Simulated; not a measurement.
C$_{3}$H$_{3}$F$_{3}$, SMILES `C=C(F)C(F)F`. The species carries charge 0 and has multiplicity 1.

```xyz
9

C     1.191   -0.026    0.773
C    -0.063    0.240    0.475
F    -0.887    0.860    1.326
C    -0.767   -0.064   -0.812
F     0.088   -0.615   -1.698
F    -1.769   -0.950   -0.590
H     1.816   -0.524    0.047
H     1.601    0.246    1.736
H    -1.209    0.834   -1.258
```

List the harmonic frequencies (cm⁻¹, unscaled) at PBE0-D4/def2-TZVP. (Estimate.)

The calculation gave: 75, 232, 300, 415, 493, 565, 686, 761, 916, 939, 964, 1124, 1162, 1280, 1373, 1403, 1437, 1774, 3072, 3197, 3299.

Is this a minimum?

Yes, all 21 modes are real.

Give the ideal-gas thermochemistry at 298.15 K and 1 bar (rigid rotor, harmonic oscillator; point group C1, symmetry number 1).

Zero-point energy 152.3 kJ/mol; H(298) − E = 169.7 kJ/mol; entropy 321.0 J/(mol·K), of which translation 165.8, rotation 111.2, vibration 44.0; G(298) − E = 74.0 kJ/mol. Modes under 100 cm⁻¹ are hindered rotations or soft bends, so the harmonic entropy is rough.

Wall-clock times of runs on this molecule (9 atoms): PBE0-D4/def2-TZVP relaxation, 23 s; PBE0-D4/def2-TZVP vibrational analysis, 1.7 min. They ran on 4 threads of Arm Neoverse V1. The hosts were shared, and the program was a development build.
